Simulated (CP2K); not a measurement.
**CH7NSi (SMILES C[SiH2]N): PM3**

Aim: the energy change on altering one bond length of CH7NSi at PM3, from 2 runs. 

Program for the calculation: CP2K 2026.2.

1 further run of the same task is left out (it didn't finish).

## (1) Starting point

CH7NSi has 10 atoms, charge 0, and is taken as a singlet. As SMILES, `C[SiH2]N`. The shape is that of a PBE0-D4/def2-TZVP optimisation. This is one conformer, not always the lowest.

Bond lengths: C1–Si2 1.871 Å, Si2–N3 1.720 Å, C1–H4 1.094 Å, C1–H5 1.093 Å, C1–H6 1.093 Å, Si2–H7 1.489 Å, Si2–H8 1.489 Å, N3–H9 1.007 Å, N3–H10 1.007 Å. Some angles: C1–Si2–N3 116.4°, C1–Si2–H7 108.4°, C1–Si2–H8 108.4°, N3–Si2–H7 106.9°, N3–Si2–H8 106.9°, Si2–C1–H4 110.5°, Si2–C1–H5 111.2°, Si2–C1–H6 111.2°, Si2–N3–H9 120.7°, Si2–N3–H10 120.7°.

## (2) Energy and gradient at PM3

File molecule.xyz:

```xyz
10

C     -1.164000     0.523700    -0.550500
Si     0.201300    -0.665200    -0.076700
N      1.478100    -0.020900     0.879700
H     -1.921800     0.016300    -1.155000
H     -0.773200     1.361000    -1.134500
H     -1.657900     0.930900     0.335700
H      0.818500    -1.192400    -1.324900
H     -0.399200    -1.784200     0.700500
H      2.165200     0.593000     0.474400
H      1.336200     0.186700     1.854400
```

File job.inp:

```
&GLOBAL
 PROJECT job
 RUN_TYPE ENERGY_FORCE
 PRINT_LEVEL MEDIUM
&END GLOBAL
&FORCE_EVAL
 METHOD QUICKSTEP
 &DFT
  CHARGE 0
  MULTIPLICITY 1
  &QS
   METHOD PM3
   EPS_DEFAULT 1.0E-10
   &SE
    &COULOMB
     CUTOFF [angstrom] 50
     RC_RANGE [angstrom] 0
    &END COULOMB
    &EXCHANGE
     CUTOFF [angstrom] 50
     RC_RANGE [angstrom] 0
    &END EXCHANGE
   &END SE
  &END QS
  &POISSON
   PERIODIC NONE
   POISSON_SOLVER ANALYTIC
  &END POISSON
  &SCF
   SCF_GUESS ATOMIC
   EPS_SCF 1.0E-07
   MAX_SCF 40
   &OT ON
    MINIMIZER DIIS
    PRECONDITIONER FULL_SINGLE_INVERSE
   &END OT
   &OUTER_SCF
    EPS_SCF 1.0E-07
    MAX_SCF 5
   &END OUTER_SCF
  &END SCF
  &PRINT
   &MOMENTS
    PERIODIC F
    REFERENCE COM
    MAX_MOMENT 1
   &END MOMENTS
   &MO_CUBES
    NLUMO 3
    NHOMO -1
    WRITE_CUBE F
   &END MO_CUBES
   &HIRSHFELD OFF
   &END HIRSHFELD
  &END PRINT
 &END DFT
 &SUBSYS
  &CELL
   ABC [angstrom] 12.1 11.1 11.2
   PERIODIC NONE
  &END CELL
  &TOPOLOGY
   COORD_FILE_NAME molecule.xyz
   COORD_FILE_FORMAT XYZ
   &CENTER_COORDINATES
   &END CENTER_COORDINATES
  &END TOPOLOGY
 &END SUBSYS
 &PRINT
  &FORCES ON
  &END FORCES
 &END PRINT
&END FORCE_EVAL
```

Launch:

```
$ OMP_NUM_THREADS=1 cp2k.psmp -i job.inp > job.out 2>&1
```

Output:

```text
CP2K| version string:                                       CP2K version 2026.2
[...]
 GLOBAL| Method name                                                        CP2K
[...]
 GLOBAL| Run type                                                   ENERGY_FORCE
[...]
                             - Atoms:                                         10
[...]
                             - Spherical basis functions:                     19
[...]
 Number of electrons:                                                         20
[...]
     1 OT DIIS     0.80E-01    0.0     0.32302800       -13.0745624338 -1.31E+01
[...]
    18 OT DIIS     0.80E-01    0.0     0.00000009       -16.9736898559 -2.77E-13
  *** SCF run converged in    18 steps ***
  Core-core repulsion energy [eV]:                            936.40594185022076
  Core Hamiltonian energy [eV]:                              -682.19140525009766
  Two-electron integral energy [eV]:                        -1432.18425345985474
  Electronic energy [eV]:                                   -1398.28353198002515
  Total energy [eV]:                                         -461.87759012980428
  Atomic reference energy [eV]:                               460.97151762376888
  Heat of formation [kcal/mol]:                               -20.89453002006670
[...]
 SE_DIPOLE| Moment [Debye]          0.21963659      -1.02588746      -0.16999445
 SE_DIPOLE| Derivative [a.u.]       0.00000000       0.00000000       0.00000000
 *** WARNING in qs_scf_post_se.F:140 :: Printing of MO cube files not ***
 *** implemented for Semi-Empirical method.                           ***
 ENERGY| Total FORCE_EVAL ( QS ) energy [hartree]            -16.973689855855138
 FORCES| Atomic forces [hartree/bohr]
 FORCES|   Atom     x               y               z               |f|
 FORCES|      1  2.02121517E-03 -1.09689551E-03  9.69396089E-04   2.49564005E-03
 FORCES|      2 -2.19639304E-02 -9.32388506E-03 -1.59344062E-02   2.86924097E-02
 FORCES|      3  3.43130491E-02  1.48811418E-02  2.49864139E-02   4.49794909E-02
 FORCES|      4 -8.22853374E-04  1.26055257E-03 -1.21551652E-04   1.51025007E-03
 FORCES|      5 -1.29179089E-03  1.01845486E-03 -4.35537817E-04   1.70166601E-03
 FORCES|      6 -1.22828785E-03  1.00960448E-03 -5.58827808E-04   1.68531326E-03
 FORCES|      7  5.29221678E-05 -2.55092993E-03 -4.17878413E-03   4.89614962E-03
 FORCES|      8 -2.84372788E-03 -3.96086284E-03  5.99355483E-04   4.91268253E-03
 FORCES|      9 -8.26287357E-03 -2.65304478E-03  4.23450227E-03   9.65633138E-03
 FORCES|     10  2.62775310E-05  1.41586443E-03 -9.56056018E-03   9.66486800E-03
 FORCES| Sum    -5.30825384E-16  1.66533454E-16  5.55111512E-17
 FORCES| Total atomic force                                       5.59097905E-16
[...]
```

It took 0.52 s on 1 thread of Arm Neoverse V2, shared host.

## (3) The distorted shape at the same level

File molecule.xyz:

```xyz
10

C     -1.287439     0.629139    -0.300862
Si     0.077861    -0.559761     0.172938
N      1.354661     0.084539     1.129338
H     -2.045239     0.121739    -0.905362
H     -0.896639     1.466439    -0.884862
H     -1.781339     1.036339     0.585338
H      0.818500    -1.192400    -1.324900
H     -0.522639    -1.678761     0.950138
H      2.041761     0.698439     0.724038
H      1.212761     0.292139     2.104038
```

File job.inp:

```
&GLOBAL
   PROJECT job
   RUN_TYPE ENERGY_FORCE
   PRINT_LEVEL MEDIUM
&END GLOBAL

&FORCE_EVAL
   METHOD QS
   &DFT
      CHARGE 0
      MULTIPLICITY 1
      &QS
         METHOD PM3
         EPS_DEFAULT 1.0E-10
         &SE
            &COULOMB
               CUTOFF [angstrom] 50
               RC_RANGE [angstrom] 0
            &END COULOMB
            &EXCHANGE
               CUTOFF [angstrom] 50
               RC_RANGE [angstrom] 0
            &END EXCHANGE
         &END SE
      &END QS
      &POISSON
         PERIODIC NONE
         POISSON_SOLVER ANALYTIC
      &END POISSON
      &SCF
         SCF_GUESS ATOMIC
         EPS_SCF 1.0E-07
         MAX_SCF 40
         &OT ON
            MINIMIZER DIIS
            PRECONDITIONER FULL_SINGLE_INVERSE
         &END OT
         &OUTER_SCF
            EPS_SCF 1.0E-07
            MAX_SCF 5
         &END OUTER_SCF
      &END SCF
      &PRINT
         &MOMENTS
            PERIODIC F
            REFERENCE COM
            MAX_MOMENT 1
         &END MOMENTS
         &MO_CUBES
            NLUMO 3
            NHOMO -1
            WRITE_CUBE F
         &END MO_CUBES
         &HIRSHFELD OFF
         &END HIRSHFELD
      &END PRINT
   &END DFT
   ! structure
   &SUBSYS
      &CELL
         ABC [angstrom] 12.1 11.1 11.4
         PERIODIC NONE
      &END CELL
      &TOPOLOGY
         COORD_FILE_NAME molecule.xyz
         COORD_FILE_FORMAT XYZ
         &CENTER_COORDINATES
         &END CENTER_COORDINATES
      &END TOPOLOGY
   &END SUBSYS
   ! extra output
   &PRINT
      &FORCES ON
      &END FORCES
   &END PRINT
&END FORCE_EVAL
```

Launch:

```
$ OMP_NUM_THREADS=1 cp2k.psmp job.inp > job.out
```

Output:

```text
CP2K| version string:                                       CP2K version 2026.2
[...]
 GLOBAL| Method name                                                        CP2K
[...]
 GLOBAL| Run type                                                   ENERGY_FORCE
[...]
                             - Atoms:                                         10
[...]
                             - Spherical basis functions:                     19
[...]
 Number of electrons:                                                         20
[...]
     1 OT DIIS     0.80E-01    0.0     0.32257818       -13.1060835394 -1.31E+01
[...]
    20 OT DIIS     0.80E-01    0.0     0.00000005       -16.9545845209 -6.29E-13
  *** SCF run converged in    20 steps ***
  Core-core repulsion energy [eV]:                            929.03231341024764
  Core Hamiltonian energy [eV]:                              -681.82603217319831
  Two-electron integral energy [eV]:                        -1417.12797752729784
  Electronic energy [eV]:                                   -1390.39002093684712
  Total energy [eV]:                                         -461.35770752659960
  Atomic reference energy [eV]:                               460.97151762376888
  Heat of formation [kcal/mol]:                                -8.90575143202486
[...]
 SE_DIPOLE| Moment [Debye]          0.24834185      -1.09541392      -0.25639361
 SE_DIPOLE| Derivative [a.u.]       0.00000000       0.00000000       0.00000000
 *** WARNING in qs_scf_post_se.F:140 :: Printing of MO cube files not ***
 *** implemented for Semi-Empirical method.                           ***
 ENERGY| Total FORCE_EVAL ( QS ) energy [hartree]            -16.954584520898774
 FORCES| Atomic forces [hartree/bohr]
 FORCES|   Atom     x               y               z               |f|
 FORCES|      1  3.63846924E-03 -2.28725404E-03 -3.73494336E-04   4.31387151E-03
 FORCES|      2  4.29341177E-03 -3.14289616E-02 -6.84277258E-02   7.54225873E-02
 FORCES|      3  3.32381061E-02  1.36057224E-02  2.10769804E-02   4.16428443E-02
 FORCES|      4 -8.95967778E-04  1.30552925E-03 -1.35970704E-04   1.58923029E-03
 FORCES|      5 -1.38990877E-03  1.10194927E-03 -4.58215486E-04   1.83196616E-03
 FORCES|      6 -1.07414130E-03  8.49354268E-04 -3.54868435E-04   1.41460730E-03
 FORCES|      7 -2.76672513E-02  2.25820130E-02  5.44655076E-02   6.51299902E-02
 FORCES|      8 -2.09172988E-03 -4.14318409E-03 -7.52544801E-04   4.70187537E-03
 FORCES|      9 -8.08277982E-03 -2.63294979E-03  4.33424903E-03   9.54198453E-03
 FORCES|     10  3.17916544E-05  1.04778135E-03 -9.37391747E-03   9.43234781E-03
 FORCES| Sum    -4.99600361E-16  5.55111512E-17 -2.08166817E-16
 FORCES| Total atomic force                                       5.44073003E-16
[...]
```

Wall time 0.52 s (1 thread of Arm Neoverse V2, shared host).

## (4) What came out

Level: PM3.

```
                                                          quantity           value
                                         first shape: total energy    -16.97369 Eh
                                        first shape: dipole moment          1.06 D
            first shape: heat of formation at this unrelaxed shape  -20.9 kcal/mol
                             first shape: largest force on an atom      2.313 eV/Å
                                     distorted shape: total energy    -16.95458 Eh
                                    distorted shape: dipole moment          1.15 D
        distorted shape: heat of formation at this unrelaxed shape   -8.9 kcal/mol
                         distorted shape: largest force on an atom      3.878 eV/Å
energy change with the Si2–H7 bond stretched from 1.489 to 1.787 Å        0.520 eV
```

What this shows: With the Si2–H7 bond stretched from 1.489 to 1.787 Å the energy rises by 0.52 eV (12.0 kcal/mol). The first shape isn't relaxed at this level, so the change isn't measured from a minimum. The largest force (first shape) is 2.31 eV/Å: the shape isn't a stationary point for this species at this level.
